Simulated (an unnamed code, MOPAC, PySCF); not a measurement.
Gas-phase reaction in SMILES: FF + [H][H] (H2) → 2 F (HF)

Wanted: energy of full hydrogenation (enthalpy at 298 K), in kcal/mol. Set-up: spin-orbit terms left out; non-relativistic; 6-31G* and kin with 6d, 5d where marked. Ab initio and DFT rows: single points at B3LYP-D3(BJ) geometries (unnamed code), with unscaled harmonic terms from B3LYP/6-31G* at its own minima. Semi-empirical rows: MOPAC heats of formation at their own minima for 298 K. The Hartree-Fock reference of FF is unstable towards a lower, spin-broken solution.

| species | coefficient | E at HF/6-31G* (unnamed code), Eh | E at M06-2X/def2-TZVPD (PySCF), Eh | H(298 K) - E, kcal/mol | heat of formation at MNDO (MOPAC), kcal/mol |
|---|---|---|---|---|---|
| FF | -1 | -198.67536 | -199.52172 | 3.61 | 7.32 |
| [H][H] (H2) | -1 | -1.12669 | -1.16852 | 8.44 | 0.72 |
| F (HF) | +2 | -100.00269 | -100.45351 | 7.76 | -59.74 |

Measured values: Active Thermochemical Tables 1.112 (ions: stationary electron), as tabulated in the package chemicals; they hold spin-orbit and core effects, anharmonicity.  Value to compare with, the measured value: -130.4 kcal/mol. 1 Eh = 627.5095 kcal/mol.

**Question.** Compute it at each level from the table, and compare with the measured value.

**Answer.** 
- HF/6-31G*: the sum of coefficient times E is -0.20333 Eh, or -127.59 kcal/mol; the thermal terms add 3.47. Result: -124.1 kcal/mol. Its error against the measured value is 6.3 kcal/mol.
- M06-2X/def2-TZVPD: the sum of coefficient times E is -0.21678 Eh, or -136.03 kcal/mol; the thermal terms add 3.47. Result: -132.6 kcal/mol. Its error against the measured value is -2.2 kcal/mol.
- MNDO: the sum of coefficient times heat of formation is -127.52 kcal/mol; it needs no thermal term. Its error against the measured value is 2.9 kcal/mol.
